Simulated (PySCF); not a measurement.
# 3-pyrroline: NMR shifts, electronic excitations and K edges in gas and solvents

Aim: compute the NMR shifts, electronic excitations and K edges of 3-pyrroline (`C1=CCNC1`), and see what a dielectric continuum does where one was used.

Programs: PySCF 2.14.0, with density-fitted response routines of our own. Each step states its level of theory. These are calculated values for one molecule, in the gas phase or a continuum, unless marked as measured. Atoms are numbered from 0 throughout.

### 1 The starting structure

12 atoms, charge 0, multiplicity 1; geometry from: GFN2-xTB.

Bonds of the start (Å): C0–C1 1.32, C1–C2 1.51, C2–N3 1.47, N3–C4 1.47, C4–C0 1.51, C0–H5 1.07, C1–H6 1.07, C2–H7 1.10, C2–H8 1.09, N3–H9 1.01, C4–H10 1.09, C4–H11 1.10.

### 2 Relaxing the molecule at PBE0-D3(BJ)/def2-SVP

Job settings and geometry (Å):

```
{"job": {"xc": "PBE0", "basis": "def2-SVP", "d3": "d3bj", "grid": 1, "kind": "geom"}, "charge": 0, "multiplicity": 1}
C      0.367314     1.168486     0.099083
C     -0.907202     0.829041     0.024391
C     -1.029812    -0.654875    -0.200713
N      0.315425    -1.190519     0.030961
C      1.234148    -0.051843    -0.067088
H      0.782253     2.150264     0.233300
H     -1.767081     1.470552     0.083509
H     -1.315355    -0.850874    -1.243472
H     -1.772829    -1.128226     0.444206
H      0.363598    -1.579276     0.966707
H      2.038559    -0.112258     0.668925
H      1.692179    -0.051158    -1.065836
```

Started as:

```console
> OMP_NUM_THREADS=1 python probes_run.py task.json out
```

The driver reads the jobs from task.json and runs them one after another.

The log of the run:

```text
step   0  E = -210.95281851  max force = 0.013383
step   1  E = -210.95454986  max force = 0.002442
step   2  E = -210.95457233  max force = 0.000382
step   3  E = -210.95457595  max force = 0.000219
optimisation converged
```

Wall time 15 s (1 thread of Arm Neoverse V1, shared host); peak memory 0.43 GiB.

The steps of the relaxation:

| step | energy from step 0 (eV) | largest force component (eV/Å) |
| --- | --- | --- |
| 0 | 0.0000 | 0.6882 |
| 1 | -0.0471 | 0.1256 |
| 2 | -0.0477 | 0.0196 |
| 3 | -0.0478 | 0.0113 |

Close pairs (by a distance rule), those that changed most:

```csv
bond,before (Å),after (Å),change (Å)
C0–H5,1.074,1.092,+0.018
C1–H6,1.074,1.092,+0.018
C0–C1,1.321,1.335,+0.013
C2–H8,1.092,1.103,+0.011
C4–H10,1.092,1.103,+0.011
C2–H7,1.099,1.109,+0.010
C4–H11,1.099,1.109,+0.010
C2–N3,1.466,1.463,-0.003
```

The final coordinates are the input of the step that follows.

```
                         at the end point                value
  point group (found at 0.08 Å tolerance)                   Cs
rotational constants (GHz, main isotopes)  7.745, 7.641, 4.144
                        dipole moment (D)                 1.19
```

### 3 Shielding tensors: PBE0/pcSseg-1 in chloroform

Job settings and geometry (Å):

```
{"job": {"kind": "nmr", "xc": "PBE0", "basis": "pcSseg-1", "solvent": "chloroform", "pop": true}, "charge": 0, "multiplicity": 1}
C      0.383222     1.230060     0.110371
C     -0.903645     0.884458     0.035784
C     -1.019918    -0.600050    -0.203493
N      0.329762    -1.125639     0.004292
C      1.250051     0.009415    -0.071744
H      0.771108     2.244876     0.221931
H     -1.755822     1.566364     0.075255
H     -1.370411    -0.789143    -1.238751
H     -1.748408    -1.100069     0.456625
H      0.379497    -1.513494     0.941275
H      2.054493    -0.078862     0.677632
H      1.757797     0.050559    -1.057054
```

Method: GIAO PBE0/pcSseg-1 NMR shielding, non-relativistic, IEF-PCM chloroform.

The log of the run:

```text
coarse grid: 9752 points
cycle   1  E = -211.0196562738  dE =  6.151e-01  |g| = 3.251e-01  |ddm| = 3.013e+00
cycle   2  E = -211.0196600545  dE = -3.781e-06  |g| = 3.432e-01  |ddm| = 6.146e-01
cycle   3  E = -211.0474649663  dE = -2.780e-02  |g| = 4.321e-02  |ddm| = 3.161e-01
cycle   4  E = -211.0477697134  dE = -3.047e-04  |g| = 1.559e-02  |ddm| = 3.600e-02
cycle   5  E = -211.0478183277  dE = -4.861e-05  |g| = 5.348e-03  |ddm| = 1.583e-02
cycle   6  E = -211.0478245459  dE = -6.218e-06  |g| = 4.008e-04  |ddm| = 4.659e-03
final grid: 93432 points
cycle   7  E = -211.0762562319  dE = -2.271e-05  |g| = 6.757e-03  |ddm| = 2.522e-02
cycle   8  E = -211.0762532106  dE =  3.021e-06  |g| = 7.768e-03  |ddm| = 1.207e-02
cycle   9  E = -211.0762681589  dE = -1.495e-05  |g| = 3.628e-04  |ddm| = 6.328e-03
cycle  10  E = -211.0762681805  dE = -2.166e-08  |g| = 1.795e-04  |ddm| = 3.722e-04
cycle  11  E = -211.0762681871  dE = -6.604e-09  |g| = 3.320e-05  |ddm| = 1.527e-04
cycle  12  E = -211.0762681873  dE = -2.042e-10  |g| = 1.133e-05  |ddm| = 3.292e-05
converged SCF energy = -211.0762681873

GIAO shielding tensors (ppm)
atom      isotropic    diamagn.    paramagn.     s11        s22        s33       span
  0 C       45.033     255.704    -210.671    -68.413     61.399    142.113    210.525
  1 C       45.026     255.660    -210.634    -68.408     61.383    142.104    210.512
  2 C      127.068     243.906    -116.838     92.928    131.696    156.579     63.650
  3 N      228.299     319.930     -91.631    174.842    235.573    274.482     99.640
  4 C      127.068     243.889    -116.822     92.922    131.705    156.576     63.654
  5 H       25.036      30.539      -5.504     23.648     24.417     27.042      3.394
  6 H       25.037      30.553      -5.517     23.649     24.416     27.045      3.396
  7 H       27.677      28.222      -0.544     22.710     26.284     34.038     11.328
  8 H       27.513      28.831      -1.318     23.512     25.901     33.127      9.616
  9 H       30.546      32.613      -2.067     20.876     29.118     41.644     20.768
 10 H       27.513      28.774      -1.261     23.511     25.901     33.128      9.617
 11 H       27.678      28.173      -0.495     22.710     26.285     34.039     11.329
```

It took 11 s on 1 thread of Arm Neoverse V1, shared host; peak memory 0.63 GiB.

The references, computed at this level on geometries of the same kind, shield at (ppm): ¹H TMS 31.25, ¹³C TMS 185.2, ¹⁵N NH3 267.8. Their shielding less the atom's gives the shift. The references are single molecules in the same continuum, so shifts against H2O, NH3, PH3, H3PO4 or CFCl3 are not on the usual liquid scales and can be off by tens of ppm. Atoms listed in one row are averaged.

```
           atoms                                 environment  σ (ppm)  δ (ppm)
          C0, C1                                   alkene CH     45.0    140.1
          C2, C4                 allylic sp3 CH2 bonded to N    127.1     58.1
          H5, H6                    hydrogen on an alkene CH    25.04     6.21
H7, H8, H10, H11  hydrogen on an allylic sp3 CH2 bonded to N    27.60     3.65
              H9               hydrogen on an amine nitrogen    30.55     0.70
              N3                              amine nitrogen    228.3     39.5
```

The run also stored atomic charges by several schemes (e):

| atoms | Mulliken | IAO | Hirshfeld | ESP fit |
| --- | --- | --- | --- | --- |
| C0, C1 | -0.21 | -0.18 | -0.06 | -0.25 |
| C2, C4 | 0.01 | -0.16 | -0.03 | 0.34 |
| N3 | -0.53 | -0.44 | -0.19 | -0.93 |

Mayer bond orders: C0–C1 1.88, C1–C2 1.02, C2–N3 1.00, N3–C4 1.00, C4–C0 1.02.

Ring of atoms C0, C1, C2, N3, C4: NICS(0) -3.5, NICS(1) -3.1, NICS(1)zz -5.8 ppm (means of both faces).

### 4 NMR shieldings: PBE0/pcSseg-1 in tetrahydrofuran

Same as in step 3 but for these lines:

```diff
@@ -1,2 +1,2 @@
-{"job": {"kind": "nmr", "xc": "PBE0", "basis": "pcSseg-1", "solvent": "chloroform", "pop": true}, "charge": 0, "multiplicity": 1}
+{"job": {"kind": "nmr", "xc": "PBE0", "basis": "pcSseg-1", "solvent": "tetrahydrofuran", "pop": false}, "charge": 0, "multiplicity": 1}
 C      0.383222     1.230060     0.110371
```

With the program's defaults for keys left out, this is: GIAO PBE0/pcSseg-1 NMR shielding, non-relativistic, IEF-PCM tetrahydrofuran.

The log of the run:

```text
coarse grid: 9752 points
cycle   1  E = -211.0206786206  dE =  6.141e-01  |g| = 3.235e-01  |ddm| = 3.013e+00
cycle   2  E = -211.0209875983  dE = -3.090e-04  |g| = 3.398e-01  |ddm| = 6.045e-01
cycle   3  E = -211.0482321616  dE = -2.724e-02  |g| = 4.278e-02  |ddm| = 3.103e-01
cycle   4  E = -211.0485302553  dE = -2.981e-04  |g| = 1.553e-02  |ddm| = 3.544e-02
cycle   5  E = -211.0485785256  dE = -4.827e-05  |g| = 5.285e-03  |ddm| = 1.558e-02
cycle   6  E = -211.0485845961  dE = -6.070e-06  |g| = 3.904e-04  |ddm| = 4.573e-03
final grid: 93432 points
cycle   7  E = -211.0770097126  dE = -2.280e-05  |g| = 6.728e-03  |ddm| = 2.522e-02
cycle   8  E = -211.0770068665  dE =  2.846e-06  |g| = 7.696e-03  |ddm| = 1.193e-02
cycle   9  E = -211.0770215449  dE = -1.468e-05  |g| = 3.584e-04  |ddm| = 6.234e-03
cycle  10  E = -211.0770215660  dE = -2.113e-08  |g| = 1.778e-04  |ddm| = 3.652e-04
cycle  11  E = -211.0770215725  dE = -6.479e-09  |g| = 3.313e-05  |ddm| = 1.503e-04
cycle  12  E = -211.0770215727  dE = -2.058e-10  |g| = 1.107e-05  |ddm| = 3.282e-05
converged SCF energy = -211.0770215727

GIAO shielding tensors (ppm)
atom      isotropic    diamagn.    paramagn.     s11        s22        s33       span
  0 C       44.994     255.691    -210.698    -68.492     61.293    142.179    210.671
  1 C       44.987     255.648    -210.660    -68.486     61.279    142.170    210.656
  2 C      127.104     243.940    -116.836     92.914    131.739    156.660     63.746
  3 N      228.784     320.139     -91.355    175.191    236.271    274.891     99.699
  4 C      127.104     243.924    -116.820     92.907    131.748    156.658     63.751
  5 H       25.014      30.523      -5.509     23.631     24.384     27.027      3.396
  6 H       25.015      30.537      -5.522     23.632     24.384     27.029      3.398
  7 H       27.684      28.240      -0.555     22.707     26.298     34.048     11.341
  8 H       27.488      28.801      -1.313     23.479     25.872     33.113      9.633
  9 H       30.493      32.607      -2.115     20.833     29.008     41.637     20.804
 10 H       27.488      28.743      -1.255     23.478     25.872     33.113      9.635
 11 H       27.685      28.191      -0.506     22.707     26.299     34.049     11.342
```

Run time: 7.5 s. Hardware: 1 thread of Arm Neoverse V1, shared host; peak memory 0.61 GiB.

In short: δ C0 140.3, C2 58.2, N3 39.3, H5 6.23, H7 3.66 ppm (means over like atoms).

### 5 Ultraviolet spectrum: PBE0/def2-SVPD

Same as in step 4 but for these lines:

```diff
@@ -1,2 +1,2 @@
-{"job": {"kind": "nmr", "xc": "PBE0", "basis": "pcSseg-1", "solvent": "tetrahydrofuran", "pop": false}, "charge": 0, "multiplicity": 1}
+{"job": {"kind": "uv", "xc": "PBE0", "basis": "def2-SVPD", "dynamic": true, "nstates": 6, "ntriplets": 0}, "charge": 0, "multiplicity": 1}
 C      0.383222     1.230060     0.110371
```

With the program's defaults for keys left out, this is: TDDFT PBE0/def2-SVPD, vertical, gas phase, core orbitals frozen in the response.

The log of the run:

```text
coarse grid: 9752 points
cycle   1  E = -210.9044758035  dE =  5.723e-01  |g| = 3.209e-01  |ddm| = 5.040e+00
cycle   2  E = -210.8988001014  dE =  5.676e-03  |g| = 3.726e-01  |ddm| = 2.155e+00
cycle   3  E = -210.9330751111  dE = -3.428e-02  |g| = 4.695e-02  |ddm| = 1.054e+00
cycle   4  E = -210.9334609723  dE = -3.859e-04  |g| = 1.810e-02  |ddm| = 1.109e-01
cycle   5  E = -210.9335318682  dE = -7.090e-05  |g| = 5.726e-03  |ddm| = 5.247e-02
cycle   6  E = -210.9335394951  dE = -7.627e-06  |g| = 5.614e-04  |ddm| = 2.469e-02
final grid: 93432 points
cycle   7  E = -210.9613569556  dE = -2.283e-05  |g| = 6.879e-03  |ddm| = 9.701e-02
cycle   8  E = -210.9613514627  dE =  5.493e-06  |g| = 8.416e-03  |ddm| = 2.798e-02
cycle   9  E = -210.9613696700  dE = -1.821e-05  |g| = 4.886e-04  |ddm| = 1.487e-02
cycle  10  E = -210.9613697139  dE = -4.394e-08  |g| = 2.160e-04  |ddm| = 1.471e-03
cycle  11  E = -210.9613697238  dE = -9.905e-09  |g| = 3.135e-05  |ddm| = 6.807e-04
cycle  12  E = -210.9613697240  dE = -2.030e-10  |g| = 1.089e-05  |ddm| = 1.848e-04
converged SCF energy = -210.9613697240

Static polarisability (au): isotropic 53.860, principal 43.275 53.913 64.393

Singlet excitations
state   eV       nm        f      main configurations
  1   5.6316    220.2   0.01594   H->L 0.93
  2   6.0047    206.5   0.00617   H->L+1 0.95
  3   6.7216    184.5   0.00243   H-1->L+1 0.93
  4   7.0185    176.7   0.03906   H->L+2 0.82, H-1->L 0.14
  5   7.0819    175.1   0.17642   H-1->L 0.74, H->L+2 0.16
  6   7.2318    171.4   0.01306   H->L+3 0.68, H->L+4 0.23
```

Run time: 16 s. Hardware: 1 thread of Arm Neoverse V1, shared host; peak memory 0.72 GiB.

Frontier orbitals and where they lie:

| orbital | eV | atoms |
| --- | --- | --- |
| HOMO−3 | -10.70 | C1 17 %, C0 17 %, N3 15 % |
| HOMO−2 | -9.97 | C4 18 %, C2 18 %, C1 18 % |
| HOMO−1 | -7.21 | C0 30 %, C1 30 %, N3 16 % |
| HOMO | -6.54 | N3 48 %, C2 10 %, C4 10 % |
| LUMO | 0.40 | C1 34 %, C0 34 %, C2 6 % |
| LUMO+1 | 0.80 | C4 13 %, C2 13 %, H9 13 % |
| LUMO+2 | 1.61 | C2 13 %, C4 13 %, H8 12 % |

With each of the 6 states as a Gaussian band of 0.4 eV half-width at 1/e, the curve within the window shown has maxima at 218 nm (ε 770), 176 nm (ε 9,200) L/(mol cm). Beyond the last state computed it falls off for lack of states. The curve at chosen wavelengths:

| nm | ε (L/mol/cm) |
| --- | --- |
| 165 | 2624 |
| 168 | 4938 |
| 171 | 7383 |
| 175 | 9159 |
| 178 | 8688 |
| 181 | 6998 |
| 184 | 4872 |
| 188 | 2478 |
| 191 | 1343 |
| 194 | 719 |
| 197 | 447 |
| 201 | 385 |
| 204 | 444 |
| 207 | 536 |
| 210 | 632 |
| 214 | 731 |
| 217 | 765 |
| 220 | 756 |
| 223 | 707 |
| 227 | 592 |
| 230 | 486 |
| 233 | 380 |
| 236 | 283 |
| 240 | 178 |
| 243 | 120 |
| 246 | 78 |

Ground-state properties from the same run:

| property | computed |
| --- | --- |
| dipole moment (D) | 1.19 |
| polarisability (Å³) | 7.98 |
| HOMO–LUMO gap (eV) | 6.94 |
| −ε(HOMO) (eV) | 6.54 |
| C6 with itself (au) | 1236 |

[end of part 1 of 2]
